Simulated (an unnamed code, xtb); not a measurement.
# Relative energy of two isomers of C2H2F2

We compare I, `C=C(F)F`, a singlet, with II, `F/C=C\F`, a singlet. Both are isolated molecules in the gas phase, relaxed with PBE0-D4/def2-TZVP.

Energies in hartree; the thermal terms are from PBE0-D4/def2-TZVP harmonic frequencies (ideal gas, rigid rotor, one conformer each, 400 K, 1 atm) and include the zero-point energy:

```
                                I           II
E, CCSD(T)/def2-TZVPP  −276.719058  −276.703262
    zero-point energy     0.036922     0.037311
         H(400 K) − E     0.044070     0.044549
         G(400 K) − E     0.000903     0.000913
```

Task: Work out ΔE, ΔE₀, ΔH and ΔG for I → II in kJ/mol (1 Eh = 2625.50 kJ/mol) and the equilibrium ratio [II]/[I].

Result: 1. ΔE = −276.703262 − (−276.719058) = +0.015796 Eh = +41.47 kJ/mol.
2. ΔE₀ = ΔE + ΔZPE = +0.015796 + (+0.000389) Eh = +42.49 kJ/mol.
3. ΔH = ΔE + (+0.000479) Eh = +42.73 kJ/mol.
4. ΔG = ΔE + (+0.000010) Eh = +41.50 kJ/mol, so ΔS = (ΔH − ΔG)/T = +3.1 J/(mol K).
5. kT = 1.2667 mEh, so K = [II]/[I] = exp(−ΔG/kT) = exp(−12.48) ≈ 3.8 × 10^−6.

Structure I is favoured at this temperature. An error of 4 kJ/mol in ΔG would change K by a factor of 3.3. Mirror images and further conformers aren't counted.

As drawn, both hold the same kinds of bond in the same numbers.

Other levels gave ΔE = +32.3 (GFN2-xTB); +40.5 (HF/STO-3G, GFN2-xTB geometries); +52.3 (r2SCAN-D4/def2-SVP, GFN2-xTB geometries); +43.8 (PBE0-D4/def2-TZVP); +41.7 (HF/def2-TZVPP); +45.1 (MP2/def2-TZVPP) kJ/mol. The correlated steps freeze 4 core orbitals. Programs: unnamed code, xtb 6.7.1.

Wall time of the runs with 6 atoms in the input: unnamed code (10 runs), 0.06 to 45 s each. They ran on 2 threads of Arm Neoverse V1. The hosts were shared, and the unnamed code was a development build.
